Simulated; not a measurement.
Input file:

```yaml
crystal:
  periodic: [false, false, false]
  atoms:
    - {symbol: Be, position_ang: [0.000000, 0.000000, 0.000000]}
    - {symbol: Na, position_ang: [0.000000, 0.000000, 3.357600]}
basis:
  gaussian: {orbitals: def2-TZVP}
total_charge: 1
magnetization: {spin_polarized: false}
correlation: {method: bccd_t, electrons: outside_noble_gas}
accuracy: high
```

```sh
$ dft run in.yaml --threads 1 --pin off --events-out ev --progress --plain --max-ram 2393MiB
```

Log:

```
808 factors; integrals over basis functions are off by at most 3.6e-9 eV
mean field evaluation 1: about -4796.0713 eV, gradient 3.3e0 eV
mean field evaluation 2: about -4796.0714 eV, gradient 3.3e0 eV
mean field evaluation 4: about -4796.1615 eV, gradient 2.2e-1 eV
mean field evaluation 8: about -4796.1617 eV, gradient 2.5e-8 eV
mean field evaluation 16: about -4787.3668 eV, gradient 8.3e0 eV
mean field evaluation 32: about -4778.9236 eV, gradient 1.2e1 eV
mean field -4796.16170929 eV, -176.2556918611 hartree, gradient 2.7e-8 eV, S^2 0.000000; 1 other end points of the search recorded, 0 dependent functions left out; unrestricted orbitals would lower it
6 core orbitals not correlated: weight in the atoms' cores, before any rotation towards them, 1.000 or more for the frozen orbitals, at most 0.000 for the correlated occupied ones
reference -4796.16170929 eV, -176.2556918611 hartree; 1, 1 occupied and 44, 44 virtual orbitals, 808 factors
second order -0.69185019 eV of doubles, -0.00000000 eV of singles
cycle   1  -0.93929884 eV  change   -2.5e-1 eV  update   7.2e-2
cycle   2  -1.16153064 eV  change   -2.2e-1 eV  update   3.9e-2
cycle   3  -1.17185510 eV  change   -1.0e-2 eV  update   6.9e-3
cycle   4  -1.17550455 eV  change   -3.6e-3 eV  update   2.2e-3
cycle   5  -1.17579065 eV  change   -2.9e-4 eV  update   9.5e-4
cycle   6  -1.17483452 eV  change    9.6e-4 eV  update   3.0e-4
cycle   7  -1.17498693 eV  change   -1.5e-4 eV  update   1.3e-4
cycle   8  -1.17511190 eV  change   -1.2e-4 eV  update   4.3e-5
cycle   9  -1.17504184 eV  change    7.0e-5 eV  update   1.5e-5
cycle  10  -1.17505909 eV  change   -1.7e-5 eV  update   4.0e-6
cycle  11  -1.17505727 eV  change    1.8e-6 eV  update   9.2e-7
cycle  12  -1.17505742 eV  change   -1.5e-7 eV  update   2.4e-7
cycle  13  -1.17505734 eV  change    8.4e-8 eV  update   7.9e-8
cycle  14  -1.17505745 eV  change   -1.1e-7 eV  update   4.3e-8
cycle  15  -1.17505743 eV  change    2.1e-8 eV  update   2.4e-8
cycle  16  -1.17505731 eV  change    1.2e-7 eV  update   1.9e-7
cycle  17  -1.17505725 eV  change    6.1e-8 eV  update   1.0e-7
cycle  18  -1.17505724 eV  change    1.1e-8 eV  update   1.8e-8
cycle  19  -1.17505723 eV  change    9.8e-9 eV  update   7.8e-9
cycle  20  -1.17505722 eV  change    3.6e-9 eV  update   3.6e-9
cycle  21  -1.17505722 eV  change  -6.4e-10 eV  update   1.3e-9
cycle  22  -1.17505722 eV  change  -6.6e-10 eV  update  4.9e-10
cycle  23  -1.17505723 eV  change  -5.1e-10 eV  update  2.0e-10
cycle  24  -1.17505723 eV  change  -5.1e-11 eV  update  3.8e-11
perturbative correction 0.00000000 eV, 0.0000000000 hartree
Total energy: -4797.33676651 eV, -176.2988744177 hartree
```

The singles that turn the determinant into the Brueckner one have T1 = 0.023.

Ran on 1 thread of AMD EPYC 7B13, shared host: 1.1 s wall, 0.15 GiB peak host memory.
